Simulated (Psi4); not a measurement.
# [NO3]− (nitrate): BHLYP/aug-cc-pVDZ

Aim: the vertical ionisation energy of [NO3]− (nitrate) at BHLYP/aug-cc-pVDZ, from 2 runs. 

Program for the calculation: Psi4 1.11.

## Step 1: The system as given

[NO3]−: 4 atoms, total charge -1, spin state singlet. As SMILES, `O=[N+]([O-])[O-]`. Geometry: relaxed at PBE0-D4/def2-TZVPD.

Bond lengths: O1–N2 1.247 Å, N2–O3 1.247 Å, N2–O4 1.247 Å. Angles: O1–N2–O3 120.0°, O1–N2–O4 120.0°, O3–N2–O4 120.0°.

## Step 2: Energy and forces at BHLYP/aug-cc-pVDZ

Contents of input.in:

```
memory 1600 mb

molecule {
  -1 1
  O      0.296520     0.524040     1.091530
  N      0.000000     0.000000     0.000000
  O      0.470440    -1.113360    -0.305120
  O     -0.766950     0.589330    -0.786420
  units angstrom
  symmetry c1
  no_reorient
  no_com
}

set basis aug-cc-pVDZ
set puream true
set e_convergence 1e-09
set d_convergence 1e-08
set scf_type pk
set dft_radial_points 99
set dft_spherical_points 590

e, wfn = gradient('bhhlyp', return_wfn=True)
oeprop(wfn, 'MULLIKEN_CHARGES', 'MAYER_INDICES', 'WIBERG_LOWDIN_INDICES', title='BHHLYP')
```

Run with:

```sh
psi4 -i input.in -o input.out -n 1
```

input.out:

```text
[...]
  Running in c1 symmetry.
[...]
  Nuclear repulsion =  118.372543486432122
[...]
  Multiplicity = 1
[...]
  Nalpha       = 16
  Nbeta        = 16
[...]
    Number of basis functions: 92
[...]
   @RKS iter   1:  -280.02152327922124   -3.29635e-01   8.86030e-03 DIIS/ADIIS
[...]
   @RKS iter  10:  -280.25786783924127   -1.02887e-11   7.63339e-09 DIIS
[...]
    Orbital Energies [Eh]
    ---------------------
    Doubly Occupied:
       1A    -19.494297     2A    -19.494296     3A    -19.494249
       4A    -14.878762     5A     -1.187276     6A     -0.951836
       7A     -0.951835     8A     -0.495026     9A     -0.413506
      10A     -0.394342    11A     -0.394342    12A     -0.189664
      13A     -0.189664    14A     -0.155513    15A     -0.155513
      16A     -0.116051
[...]
  @RKS Final Energy:  -280.25786783924127
   => Energetics <=
    Nuclear Repulsion Energy =            118.3725434864321215
    One-Electron Energy =                -627.1137883337128187
    Two-Electron Energy =                 245.4745197337329614
    DFT Exchange-Correlation Energy =     -16.9911427256935141
    Empirical Dispersion Energy =           0.0000000000000000
    VV10 Nonlocal Energy =                  0.0000000000000000
    Total Energy =                       -280.2578678392412712
[...]
 Multipole Moments:
 ------------------------------------------------------------------------------------
     Multipole            Electronic (a.u.)      Nuclear  (a.u.)        Total (a.u.)
 ------------------------------------------------------------------------------------
 L = 1.  Multiply by 2.5417464519 to convert [e a0] to [Debye]
 Dipole X            :         -0.0001586            0.0001512           -0.0000074
 Dipole Y            :         -0.0001574            0.0001512           -0.0000063
 Dipole Z            :          0.0001593           -0.0001512            0.0000081
 Magnitude           :                                                    0.0000127
[...]
  -Total Gradient:
     Atom            X                  Y                   Z
    ------   -----------------  -----------------  -----------------
       1        0.002128809591     0.003760751413     0.007832228933
       2       -0.000002398041    -0.000001752692     0.000001968756
       3        0.003374569537    -0.007987403369    -0.002192407741
       4       -0.005499778591     0.004226646515    -0.005641432605
[...]
  Mulliken Charges: (a.u.)
   Center  Symbol    Alpha    Beta     Spin     Total
       1     O     4.37021  4.37021  0.00000 -0.74041
       2     N     2.88938  2.88938  0.00000  1.22124
       3     O     4.37021  4.37021  0.00000 -0.74041
       4     O     4.37021  4.37021  0.00000 -0.74041
   Total alpha = 16.00000, Total beta = 16.00000, Total charge = -1.00000
  Mayer Bond Indices:
[...]
```

Wall time 8.7 s (1 thread of AMD EPYC 9R45 (Zen 5), shared host); peak memory 0.96 GiB.

## Step 3: Doublet neutral NO3 at the same level

Contents of no3.json:

```json
{
  "schema_name": "qcschema_input",
  "schema_version": 1,
  "molecule": {
    "schema_name": "qcschema_molecule",
    "schema_version": 2,
    "symbols": ["O", "N", "O", "O"],
    "geometry": [0.56034159, 0.99029208, 2.06269276, 0.0, 0.0, 0.0, 0.88900276, -2.10394548, -0.57659324, -1.44932545, 1.1136723, -1.48611842],
    "molecular_charge": 0,
    "molecular_multiplicity": 2,
    "fix_symmetry": "c1",
    "fix_com": true,
    "fix_orientation": true
  },
  "driver": "gradient",
  "model": {
    "method": "bhhlyp",
    "basis": "aug-cc-pVDZ"
  },
  "keywords": {
    "reference": "uks",
    "puream": true,
    "e_convergence": 1e-09,
    "d_convergence": 1e-08,
    "scf_type": "pk",
    "dft_radial_points": 99,
    "dft_spherical_points": 590,
    "maxiter": 100,
    "scf_properties": ["LOWDIN_CHARGES", "MULLIKEN_CHARGES", "DIPOLE"]
  }
}
```

Run with:

```sh
psi4 --qcschema no3.json -n 1 --memory 1600MB
```

stdout:

```text
[...]
  Running in c1 symmetry.
[...]
  Nuclear repulsion =  118.372543400070526
[...]
  Multiplicity = 2
[...]
  Nalpha       = 16
  Nbeta        = 15
[...]
    Number of basis functions: 92
[...]
   @UKS iter   1:  -279.95949691434589   -2.67608e-01   6.70174e-03 DIIS/ADIIS
[...]
   @UKS iter  12:  -280.09404843674469   -2.44427e-12   9.94514e-09 DIIS
[...]
   @S^2 Observed:                7.667260252E-01
[...]
    Orbital Energies [Eh]
    ---------------------
    Alpha Occupied:
       1A    -19.849430     2A    -19.849427     3A    -19.849379
       4A    -15.191647     5A     -1.513162     6A     -1.288094
       7A     -1.288092     8A     -0.816473     9A     -0.720191
      10A     -0.718071    11A     -0.718070    12A     -0.534828
      13A     -0.534825    14A     -0.478184    15A     -0.476594
      16A     -0.476592
    Alpha Virtual:
      17A     -0.074151    18A      0.028792    19A      0.075305
      20A      0.075305    21A      0.099343    22A      0.154699
      23A      0.154699    24A      0.158026    25A      0.173130
[...]
  @UKS Final Energy:  -280.09404843674469
   => Energetics <=
    Nuclear Repulsion Energy =            118.3725434000705263
    One-Electron Energy =                -617.1731541206172551
    Two-Electron Energy =                 235.4762912026845356
    DFT Exchange-Correlation Energy =     -16.7697289188825067
    Empirical Dispersion Energy =           0.0000000000000000
    VV10 Nonlocal Energy =                  0.0000000000000000
    Total Energy =                       -280.0940484367446857
[...]
 Multipole Moments:
 ------------------------------------------------------------------------------------
     Multipole            Electronic (a.u.)      Nuclear  (a.u.)        Total (a.u.)
 ------------------------------------------------------------------------------------
 L = 1.  Multiply by 2.5417464519 to convert [e a0] to [Debye]
 Dipole X            :         -0.0001685            0.0001512           -0.0000173
 Dipole Y            :         -0.0001391            0.0001512            0.0000121
 Dipole Z            :          0.0001421           -0.0001512           -0.0000091
 Magnitude           :                                                    0.0000230
[...]
  Mulliken Charges: (a.u.)
   Center  Symbol    Alpha    Beta     Spin     Total
       1     O     4.41863  4.03510  0.38353 -0.45373
       2     N     2.74411  2.89472 -0.15060  1.36117
       3     O     4.41862  4.03510  0.38352 -0.45373
       4     O     4.41864  4.03508  0.38356 -0.45372
   Total alpha = 16.00000, Total beta = 15.00000, Total charge = -0.00000
  Lowdin Charges: (a.u.)
   Center  Symbol    Alpha    Beta     Spin     Total
       1     O     4.07747  3.70778  0.36968  0.21475
       2     N     3.76759  3.87666 -0.10907 -0.64425
[...]
  -Total Gradient:
     Atom            X                  Y                   Z
    ------   -----------------  -----------------  -----------------
       1        0.011845172078     0.020928391714     0.043595740354
       2       -0.000006496564     0.000002007854    -0.000002008804
       3        0.018788743619    -0.044465725542    -0.012187761292
       4       -0.030626404217     0.023533929186    -0.031405577780
[...]
```

The result, in JSON:

```text
{
 "driver": "gradient",
 "model": {
  "method": "bhhlyp",
  "basis": "aug-cc-pVDZ"
 },
 "success": true,
 "return_result": [0.011845172077722323, 0.020928391713950417, 0.04359574035376171, -6.4965638028466725e-06, 2.0078540944098026e-06, -2.0088038245482692e-06, 0.018788743618659523, -0.04446572554226841, -0.012187761292108384, -0.030626404216918174, 0.023533929186139793, -0.031405577779965166],
 "properties": {
  "calcinfo_nbasis": 92,
  "calcinfo_nmo": 92,
  "calcinfo_nalpha": 16,
  "calcinfo_nbeta": 15,
  "calcinfo_natom": 4,
  "nuclear_repulsion_energy": 118.37254340007053,
  "return_energy": -280.0940484367447,
  "return_gradient": [0.011845172077722323, 0.020928391713950417, 0.04359574035376171, -6.4965638028466725e-06, 2.0078540944098026e-06, -2.0088038245482692e-06, 0.018788743618659523, -0.04446572554226841, -0.012187761292108384, -0.030626404216918174, 0.023533929186139793, -0.031405577779965166],
  "scf_one_electron_energy": -617.1731541206173,
  "scf_two_electron_energy": 235.47629120268454,
  "scf_xc_energy": -16.769728918882507,
  "scf_dipole_moment": [-1.7286658105852837e-05, 1.2105615632140854e-05, -9.140811401131543e-06],
  "scf_total_energy": -280.0940484367447,
  "scf_total_gradient": [0.011845172077722323, 0.020928391713950417, 0.04359574035376171, -6.4965638028466725e-06, 2.0078540944098026e-06, -2.0088038245482692e-06, 0.018788743618659523, -0.04446572554226841, -0.012187761292108384, -0.030626404216918174, 0.023533929186139793, -0.031405577779965166],
  "scf_iterations": 12
 }
}
```

Run time: 13 s. Hardware: 1 thread of AMD EPYC 9R45 (Zen 5), shared host; peak memory 0.96 GiB.

## Step 4: Outcome

Level: BHLYP/aug-cc-pVDZ.

| quantity | value |
| --- | --- |
| singlet [NO3]−: total energy | -280.25787 Eh |
| singlet [NO3]−: HOMO energy | -3.16 eV |
| singlet [NO3]−: LUMO energy | 5.64 eV |
| singlet [NO3]−: HOMO–LUMO gap (to an unbound level, set by the basis) | 8.80 eV |
| singlet [NO3]−: largest force on an atom | 0.460 eV/Å |
| doublet neutral NO3: total energy | -280.09405 Eh |
| doublet neutral NO3: dipole moment | 0.00 D |
| doublet neutral NO3: HOMO energy (highest over α and β) | -11.67 eV |
| doublet neutral NO3: LUMO energy (lowest over α and β) | -5.85 eV |
| doublet neutral NO3: ⟨S²⟩ | 0.767 |
| doublet neutral NO3: largest force on an atom | 2.560 eV/Å |
| vertical detachment energy (to the doublet neutral) | 4.458 eV |

What this shows: The vertical ionisation energy comes to 4.46 eV (430 kJ/mol). The largest force (singlet [NO3]−) is 0.46 eV/Å: the shape isn't a stationary point for this species at this level. −ε(HOMO) before ionisation, 3.16 eV, is 1.30 eV below this ionisation energy.
